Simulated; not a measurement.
## Nudged elastic band run: CH8BN

input.yaml

```yaml
crystal:
  periodic: [false, false, false]
  atoms:
    - { symbol: B, position_ang: [0.131767, 0.43865, 0.14581] }
    - { symbol: C, position_ang: [0.140347, 0.554276, 1.720966] }
    - { symbol: H, position_ang: [-0.586541, -0.160337, 2.16626] }
    - { symbol: H, position_ang: [1.129019, 0.377347, 2.194221] }
    - { symbol: H, position_ang: [-0.213885, 1.561563, 2.032214] }
    - { symbol: "N", position_ang: [1.287383, 0.153203, -0.594035] }
    - { symbol: H, position_ang: [1.295991, 0.076246, -1.611539] }
    - { symbol: H, position_ang: [2.203575, -0.001091, -0.167987] }
    - { symbol: H, position_ang: [-0.901615, 0.598632, -0.488889] }
    - { symbol: H, position_ang: [-0.451545, -3.374226, 0.694358] }
    - { symbol: H, position_ang: [-0.470394, -2.796262, 1.20152] }
basis:
  gaussian: { orbitals: def2-SVP }
hamiltonian:
  xc: pbe
neb:
  order_check: false
  images: 9
  f_tol: 0.05
  max_iterations: 60
  final_atoms:
    - { symbol: B, position_ang: [-0.06076994, -0.75562313, -1.43831915] }
    - { symbol: C, position_ang: [0.14974009, -0.04639973, 2.89109634] }
    - { symbol: H, position_ang: [-0.3355945, 0.89451378, 3.21123212] }
    - { symbol: H, position_ang: [1.08316114, -0.19376148, 3.46672233] }
    - { symbol: H, position_ang: [0.37938285, 0.00313451, 1.80972231] }
    - { symbol: "N", position_ang: [1.01424741, -0.01367387, -0.94372992] }
    - { symbol: H, position_ang: [1.86720049, -0.43588342, -0.57383298] }
    - { symbol: H, position_ang: [1.0290628, 1.00695488, -0.91664435] }
    - { symbol: H, position_ang: [-1.03795835, -0.16635461, -1.86125403] }
    - { symbol: H, position_ang: [0.01064442, -1.97015103, -1.43143232] }
    - { symbol: H, position_ang: [-0.53501443, -0.89475491, 3.07933864] }
  initial_path:
    images:
      - { positions_ang: [[0.131767, 0.43865, 0.14581], [0.140347, 0.554276, 1.720966], [-0.586541, -0.160337, 2.16626], [1.129019, 0.377347, 2.194221], [-0.213885, 1.561563, 2.032214], [1.287383, 0.153203, -0.594035], [1.295991, 0.076246, -1.611539], [2.203575, -0.001091, -0.167987], [-0.901615, 0.598632, -0.488889], [-0.451545, -3.374226, 0.694358], [-0.470394, -2.796262, 1.20152]] }
      - { positions_ang: [[0.10451398, 0.34523395, 0.11521505], [0.10950217, 0.44789268, 1.76520302], [-0.67008622, -0.19040727, 2.19634671], [1.05830428, 0.17137687, 2.22220931], [-0.13473917, 1.46109446, 2.08311267], [1.29805689, 0.12191125, -0.63055201], [1.40463422, -0.12122531, -1.48972238], [2.11532311, 0.18349051, -0.34978804], [-0.92759996, 0.46315537, -0.51231201], [-0.39128802, -2.98387394, 0.65517051], [-0.40251928, -2.47064756, 1.23801618]] }
      - { positions_ang: [[0.07726095, 0.2518179, 0.08462009], [0.07865733, 0.34150935, 1.80944005], [-0.75363144, -0.22047754, 2.22643341], [0.98758956, -0.03459327, 2.25019763], [-0.05559334, 1.36062591, 2.13401133], [1.30873078, 0.09061951, -0.66706902], [1.51327745, -0.31869662, -1.36790575], [2.02707123, 0.36807202, -0.53158909], [-0.95358491, 0.32767875, -0.53573501], [-0.33103104, -2.59352188, 0.61598301], [-0.33464456, -2.14503312, 1.27451235]] }
      - { positions_ang: [[0.05000793, 0.15840185, 0.05402514], [0.0478125, 0.23512603, 1.85367707], [-0.83717666, -0.25054782, 2.25652012], [0.91687483, -0.2405634, 2.27818594], [0.0235525, 1.26015737, 2.18491], [1.31940467, 0.05932776, -0.70358604], [1.62192067, -0.51616792, -1.24608913], [1.93881934, 0.55265352, -0.71339013], [-0.97956987, 0.19220212, -0.55915802], [-0.27077406, -2.20316982, 0.57679552], [-0.26676984, -1.81941869, 1.31100853]] }
      - { positions_ang: [[0.02275491, 0.0649858, 0.02343019], [0.01696767, 0.12874271, 1.8979141], [-0.92072189, -0.28061809, 2.28660682], [0.84616011, -0.44653354, 2.30617426], [0.10269833, 1.15968883, 2.23580866], [1.33007856, 0.02803601, -0.74010305], [1.73056389, -0.71363923, -1.12427251], [1.85056746, 0.73723503, -0.89519118], [-1.00555483, 0.05672549, -0.58258103], [-0.21051708, -1.81281776, 0.53760802], [-0.19889512, -1.49380425, 1.34750471]] }
      - { positions_ang: [[-0.00449812, -0.02843025, -0.00716477], [-0.01387717, 0.02235939, 1.94215112], [-1.00426711, -0.31068836, 2.31669353], [0.77544539, -0.65250367, 2.33416257], [0.18184416, 1.05922028, 2.28670733], [1.34075245, -0.00325574, -0.77662006], [1.83920711, -0.91111054, -1.00245588], [1.76231557, 0.92181654, -1.07699222], [-1.03153979, -0.07875113, -0.60600403], [-0.1502601, -1.4224657, 0.49842053], [-0.1310204, -1.16818981, 1.38400089]] }
      - { positions_ang: [[-0.01575248, -0.17386883, -0.29339564], [0.01884629, 0.00860756, 2.13194017], [-0.87053259, -0.06964793, 2.49560125], [0.83698854, -0.56075523, 2.56067452], [0.2213519, 0.84800313, 2.19131033], [1.27545144, -0.00533936, -0.81004203], [1.84480579, -0.81606511, -0.9167313], [1.61566502, 0.93884421, -1.04492265], [-1.0328235, -0.09627183, -0.85705403], [-0.1180792, -1.53200277, 0.11244996], [-0.21181921, -1.11350283, 1.72306844]] }
      - { positions_ang: [[-0.02700684, -0.3193074, -0.57962652], [0.05156974, -0.00514426, 2.32172921], [-0.73679806, 0.1713925, 2.67450897], [0.89853169, -0.46900679, 2.78718648], [0.26085964, 0.63678597, 2.09591332], [1.21015043, -0.00742299, -0.84346401], [1.85040447, -0.72101969, -0.83100672], [1.46901446, 0.95587188, -1.01285307], [-1.03410721, -0.11379252, -1.10810403], [-0.08589829, -1.64153983, -0.27352061], [-0.29261801, -1.05881585, 2.06213599]] }
      - { positions_ang: [[-0.03826121, -0.46474598, -0.8658574], [0.08429319, -0.01889609, 2.51151825], [-0.60306354, 0.41243293, 2.85341669], [0.96007484, -0.37725835, 3.01369843], [0.30036738, 0.42556882, 2.00051632], [1.14484943, -0.00950662, -0.87688598], [1.85600314, -0.62597427, -0.74528214], [1.32236391, 0.97289955, -0.9807835], [-1.03539092, -0.13131322, -1.35915403], [-0.05371739, -1.7510769, -0.65949118], [-0.37341682, -1.00412887, 2.40120354]] }
      - { positions_ang: [[-0.04951557, -0.61018455, -1.15208827], [0.11701664, -0.03264791, 2.7013073], [-0.46932902, 0.65347335, 3.0323244], [1.02161799, -0.28550991, 3.24021038], [0.33987511, 0.21435167, 1.90511931], [1.07954842, -0.01159025, -0.91030795], [1.86160182, -0.53092884, -0.65955756], [1.17571336, 0.98992721, -0.94871393], [-1.03667464, -0.14883391, -1.61020403], [-0.02153649, -1.86061396, -1.04546175], [-0.45421562, -0.94944189, 2.74027109]] }
      - { positions_ang: [[-0.06076994, -0.75562313, -1.43831915], [0.14974009, -0.04639973, 2.89109634], [-0.3355945, 0.89451378, 3.21123212], [1.08316114, -0.19376148, 3.46672233], [0.37938285, 0.00313451, 1.80972231], [1.01424741, -0.01367387, -0.94372992], [1.86720049, -0.43588342, -0.57383298], [1.0290628, 1.00695488, -0.91664435], [-1.03795835, -0.16635461, -1.86125403], [0.01064442, -1.97015103, -1.43143232], [-0.53501443, -0.89475491, 3.07933864]] }
```

Run as:

```bash
$ dft run input.yaml --threads 2 --pin off --max-ram 3072MiB --backend cpu --events-out ev --progress --plain --runs-dir out
```

Output, in part (warnings, iteration lines):

```
NEB end point (image 0): max|allowed force component| = 2.489e-2 eV/Å (the criterion of neb.relax_end_points is 1.000e-2)
NEB end point (image 10): max|allowed force component| = 1.045e-2 eV/Å (the criterion of neb.relax_end_points is 1.000e-2)
NEB iter   1: max|band force component| = 4.394e1 eV/Å  barrier→ = 9.9804 eV  barrier← = 10.2434 eV  Δτ_max = 0.2000 Å  (285 SCF iters)
NEB iter   2: max|band force component| = 6.367e0 eV/Å  barrier→ = 2.7468 eV  barrier← = 3.0098 eV  Δτ_max = 0.2000 Å  (290 SCF iters)
NEB iter   3: max|band force component| = 3.044e0 eV/Å  barrier→ = 2.1827 eV  barrier← = 2.4456 eV  Δτ_max = 0.2000 Å  (255 SCF iters)
NEB iter   4: max|band force component| = 1.493e0 eV/Å  barrier→ = 1.7940 eV  barrier← = 2.0569 eV  Δτ_max = 0.1996 Å  (263 SCF iters)
NEB iter   5: max|band force component| = 8.539e-1 eV/Å  barrier→ = 1.5604 eV  barrier← = 1.8233 eV  Δτ_max = 0.1967 Å  (247 SCF iters)
NEB iter   6: max|band force component| = 1.176e0 eV/Å  barrier→ = 1.4532 eV  barrier← = 1.7161 eV  Δτ_max = 0.1000 Å  (255 SCF iters)
NEB iter   7: max|band force component| = 9.307e-1 eV/Å  barrier→ = 1.4445 eV  barrier← = 1.7074 eV  Δτ_max = 0.0983 Å  (251 SCF iters)
NEB iter   8: max|band force component| = 3.718e-1 eV/Å  barrier→ = 1.4363 eV  barrier← = 1.6992 eV  CI = image 4  Δτ_max = 0.1987 Å  (251 SCF iters)
NEB iter   9: max|band force component| = 4.393e-1 eV/Å  barrier→ = 1.5613 eV  barrier← = 1.8242 eV  CI = image 4  Δτ_max = 0.0993 Å  (249 SCF iters)
NEB iter  10: max|band force component| = 6.020e-1 eV/Å  barrier→ = 1.6247 eV  barrier← = 1.8876 eV  CI = image 4  Δτ_max = 0.0998 Å  (251 SCF iters)
NEB iter  11: max|band force component| = 5.121e-1 eV/Å  barrier→ = 1.6630 eV  barrier← = 1.9259 eV  CI = image 4  Δτ_max = 0.1970 Å  (252 SCF iters)
NEB iter  12: max|band force component| = 1.042e0 eV/Å  barrier→ = 1.6693 eV  barrier← = 1.9322 eV  CI = image 4  Δτ_max = 0.0814 Å  (239 SCF iters)
NEB iter  13: max|band force component| = 1.083e0 eV/Å  barrier→ = 1.5898 eV  barrier← = 1.8527 eV  CI = image 4  Δτ_max = 0.0407 Å  (243 SCF iters)
NEB iter  14: max|band force component| = 1.104e0 eV/Å  barrier→ = 1.5721 eV  barrier← = 1.8351 eV  CI = image 4  Δτ_max = 0.0813 Å  (245 SCF iters)
NEB iter  15: max|band force component| = 1.173e0 eV/Å  barrier→ = 1.5145 eV  barrier← = 1.7774 eV  CI = image 4  Δτ_max = 0.1611 Å  (243 SCF iters)
NEB iter  16: max|band force component| = 1.402e0 eV/Å  barrier→ = 1.3619 eV  barrier← = 1.6248 eV  CI = image 3  Δτ_max = 0.2000 Å  (248 SCF iters)
NEB iter  17: max|band force component| = 1.930e0 eV/Å  barrier→ = 1.4389 eV  barrier← = 1.7018 eV  CI = image 5  Δτ_max = 0.1005 Å  (258 SCF iters)
NEB iter  18: max|band force component| = 1.393e0 eV/Å  barrier→ = 1.5827 eV  barrier← = 1.8456 eV  CI = image 5  Δτ_max = 0.0991 Å  (247 SCF iters)
NEB iter  19: max|band force component| = 9.255e-1 eV/Å  barrier→ = 1.6871 eV  barrier← = 1.9500 eV  CI = image 5  Δτ_max = 0.0995 Å  (249 SCF iters)
NEB iter  20: max|band force component| = 6.897e-1 eV/Å  barrier→ = 1.7354 eV  barrier← = 1.9983 eV  CI = image 5  Δτ_max = 0.0998 Å  (237 SCF iters)
NEB iter  21: max|band force component| = 5.124e-1 eV/Å  barrier→ = 1.7156 eV  barrier← = 1.9786 eV  CI = image 5  Δτ_max = 0.1996 Å  (241 SCF iters)
NEB iter  22: max|band force component| = 4.670e-1 eV/Å  barrier→ = 1.7003 eV  barrier← = 1.9632 eV  CI = image 5  Δτ_max = 0.2000 Å  (259 SCF iters)
NEB iter  23: max|band force component| = 1.036e0 eV/Å  barrier→ = 1.6893 eV  barrier← = 1.9522 eV  CI = image 5  Δτ_max = 0.1002 Å  (231 SCF iters)
NEB iter  24: max|band force component| = 7.154e-1 eV/Å  barrier→ = 1.6868 eV  barrier← = 1.9498 eV  CI = image 5  Δτ_max = 0.1011 Å  (247 SCF iters)
NEB iter  25: max|band force component| = 6.618e-1 eV/Å  barrier→ = 1.6856 eV  barrier← = 1.9485 eV  CI = image 5  Δτ_max = 0.1002 Å  (241 SCF iters)
NEB iter  26: max|band force component| = 7.578e-1 eV/Å  barrier→ = 1.6851 eV  barrier← = 1.9481 eV  CI = image 5  Δτ_max = 0.0500 Å  (244 SCF iters)
NEB iter  27: max|band force component| = 6.569e-1 eV/Å  barrier→ = 1.6848 eV  barrier← = 1.9477 eV  CI = image 5  Δτ_max = 0.1000 Å  (255 SCF iters)
NEB iter  28: max|band force component| = 7.084e-1 eV/Å  barrier→ = 1.6847 eV  barrier← = 1.9476 eV  CI = image 5  Δτ_max = 0.1999 Å  (247 SCF iters)
NEB iter  29: max|band force component| = 6.024e-1 eV/Å  barrier→ = 1.6846 eV  barrier← = 1.9475 eV  CI = image 5  Δτ_max = 0.2000 Å  (235 SCF iters)
NEB iter  30: max|band force component| = 5.197e-1 eV/Å  barrier→ = 1.6845 eV  barrier← = 1.9474 eV  CI = image 5  Δτ_max = 0.1999 Å  (232 SCF iters)
NEB iter  31: max|band force component| = 3.778e-1 eV/Å  barrier→ = 1.6845 eV  barrier← = 1.9474 eV  CI = image 5  Δτ_max = 0.1918 Å  (213 SCF iters)
NEB iter  32: max|band force component| = 8.067e-1 eV/Å  barrier→ = 1.6845 eV  barrier← = 1.9474 eV  CI = image 5  Δτ_max = 0.1011 Å  (223 SCF iters)
NEB iter  33: max|band force component| = 9.130e-1 eV/Å  barrier→ = 1.6845 eV  barrier← = 1.9474 eV  CI = image 5  Δτ_max = 0.0500 Å  (218 SCF iters)
NEB iter  34: max|band force component| = 3.250e-1 eV/Å  barrier→ = 1.6845 eV  barrier← = 1.9474 eV  CI = image 5  Δτ_max = 0.0997 Å  (206 SCF iters)
NEB iter  35: max|band force component| = 1.859e-1 eV/Å  barrier→ = 1.6845 eV  barrier← = 1.9474 eV  CI = image 5  Δτ_max = 0.1003 Å  (198 SCF iters)
NEB iter  36: max|band force component| = 1.615e-1 eV/Å  barrier→ = 1.6845 eV  barrier← = 1.9474 eV  CI = image 5  Δτ_max = 0.1003 Å  (198 SCF iters)
NEB iter  37: max|band force component| = 1.852e-1 eV/Å  barrier→ = 1.6845 eV  barrier← = 1.9474 eV  CI = image 5  Δτ_max = 0.1002 Å  (196 SCF iters)
NEB iter  38: max|band force component| = 2.144e-1 eV/Å  barrier→ = 1.6845 eV  barrier← = 1.9474 eV  CI = image 5  Δτ_max = 0.1001 Å  (206 SCF iters)
NEB iter  39: max|band force component| = 2.671e-1 eV/Å  barrier→ = 1.6845 eV  barrier← = 1.9474 eV  CI = image 5  Δτ_max = 0.1001 Å  (198 SCF iters)
NEB iter  40: max|band force component| = 3.281e-1 eV/Å  barrier→ = 1.6845 eV  barrier← = 1.9474 eV  CI = image 5  Δτ_max = 0.1000 Å  (191 SCF iters)
NEB iter  41: max|band force component| = 3.830e-1 eV/Å  barrier→ = 1.6845 eV  barrier← = 1.9474 eV  CI = image 5  Δτ_max = 0.0999 Å  (188 SCF iters)
NEB iter  42: max|band force component| = 4.215e-1 eV/Å  barrier→ = 1.6845 eV  barrier← = 1.9474 eV  CI = image 5  Δτ_max = 0.0999 Å  (188 SCF iters)
NEB iter  43: max|band force component| = 3.742e-1 eV/Å  barrier→ = 1.6845 eV  barrier← = 1.9474 eV  CI = image 5  Δτ_max = 0.2000 Å  (191 SCF iters)
NEB iter  44: max|band force component| = 3.169e-1 eV/Å  barrier→ = 1.6845 eV  barrier← = 1.9474 eV  CI = image 5  Δτ_max = 0.1998 Å  (188 SCF iters)
NEB iter  45: max|band force component| = 3.703e-1 eV/Å  barrier→ = 1.6845 eV  barrier← = 1.9474 eV  CI = image 5  Δτ_max = 0.1017 Å  (187 SCF iters)
NEB iter  46: max|band force component| = 3.376e-1 eV/Å  barrier→ = 1.6845 eV  barrier← = 1.9474 eV  CI = image 5  Δτ_max = 0.1001 Å  (186 SCF iters)
NEB iter  47: max|band force component| = 2.295e-1 eV/Å  barrier→ = 1.6845 eV  barrier← = 1.9474 eV  CI = image 5  Δτ_max = 0.1010 Å  (187 SCF iters)
NEB iter  48: max|band force component| = 3.269e-1 eV/Å  barrier→ = 1.6845 eV  barrier← = 1.9474 eV  CI = image 5  Δτ_max = 0.1002 Å  (188 SCF iters)
NEB iter  49: max|band force component| = 3.648e-1 eV/Å  barrier→ = 1.6845 eV  barrier← = 1.9474 eV  CI = image 5  Δτ_max = 0.2000 Å  (186 SCF iters)
NEB iter  50: max|band force component| = 5.961e-1 eV/Å  barrier→ = 1.6845 eV  barrier← = 1.9474 eV  CI = image 5  Δτ_max = 0.1000 Å  (186 SCF iters)
NEB iter  51: max|band force component| = 1.063e0 eV/Å  barrier→ = 1.6845 eV  barrier← = 1.9474 eV  CI = image 5  Δτ_max = 0.2000 Å  (187 SCF iters)
NEB iter  52: max|band force component| = 2.102e0 eV/Å  barrier→ = 1.6845 eV  barrier← = 1.9474 eV  CI = image 5  Δτ_max = 0.2000 Å  (186 SCF iters)
NEB iter  53: max|band force component| = 2.844e0 eV/Å  barrier→ = 1.6845 eV  barrier← = 1.9474 eV  CI = image 5  Δτ_max = 0.2000 Å  (182 SCF iters)
NEB iter  54: max|band force component| = 3.500e0 eV/Å  barrier→ = 1.6845 eV  barrier← = 1.9474 eV  CI = image 5  Δτ_max = 0.2000 Å  (186 SCF iters)
NEB iter  55: max|band force component| = 3.598e0 eV/Å  barrier→ = 1.6845 eV  barrier← = 1.9474 eV  CI = image 5  Δτ_max = 0.2000 Å  (182 SCF iters)
NEB iter  56: max|band force component| = 3.225e0 eV/Å  barrier→ = 1.6845 eV  barrier← = 1.9474 eV  CI = image 5  Δτ_max = 0.1989 Å  (185 SCF iters)
NEB iter  57: max|band force component| = 2.485e0 eV/Å  barrier→ = 1.6845 eV  barrier← = 1.9474 eV  CI = image 5  Δτ_max = 0.1946 Å  (181 SCF iters)
NEB iter  58: max|band force component| = 1.790e0 eV/Å  barrier→ = 1.6845 eV  barrier← = 1.9474 eV  CI = image 5  Δτ_max = 0.1515 Å  (188 SCF iters)
NEB iter  59: max|band force component| = 1.181e0 eV/Å  barrier→ = 1.6845 eV  barrier← = 1.9474 eV  CI = image 5  Δτ_max = 0.1852 Å  (181 SCF iters)
NEB iter  60: max|band force component| = 7.854e-1 eV/Å  barrier→ = 1.6845 eV  barrier← = 1.9474 eV  CI = image 5  Δτ_max = 0.1977 Å  (181 SCF iters)
Error: NEB band did not converge after 60 iterations: max|band force component| = 7.85e-1 eV/Å (threshold 5.0e-2); raise `neb.max_iterations` in a new run, which can start from the last band evaluated (`neb.initial_path`, with `crystal.atoms` and `neb.final_atoms` set to its first and last images), …
```

The run ended unconverged. The band didn't meet its force threshold, so its energies are provisional: the largest band force was still 0.79 eV/Å, and over the last iterations the top stayed at 1.68 eV. Neighbouring images lie up to 3.2 Å apart, so the band is torn or far too coarse. Inner images lie below an end point, which means an intermediate or an end that isn't the lowest structure nearby. The orbitals stay closed-shell, which can raise the energy where a bond breaks towards radicals; this wasn't checked here.

Final band (atoms are numbered from 1 in the order of the input):

```
image  path coordinate (Å)  energy (kcal/mol)  B1–C2 (Å)  H10–H11 (Å)  B1–H10 (Å)
    0                 0.00                0.0       1.58         0.77        3.90
    1                 3.20                0.3       1.58         0.77        3.68
    2                 6.40                2.9       1.58         0.76        4.55
    3                 9.54               -0.7       1.58         0.77        4.05
    4                12.67               -0.7       1.58         0.77        3.16
    5                15.81               38.8       1.81         1.14        1.33
    6                16.86               13.8       2.48         1.63        1.22
    7                17.91               -3.7       3.11         2.15        1.22
    8                18.96               -5.4       3.69         2.91        1.22
    9                20.01               -5.8       4.03         3.70        1.22
   10                21.07               -6.1       4.39         4.67        1.22
```

Run time: 8.6 min on 2 threads of Arm Neoverse V1, with other jobs on the host, peak memory 0.11 GiB.
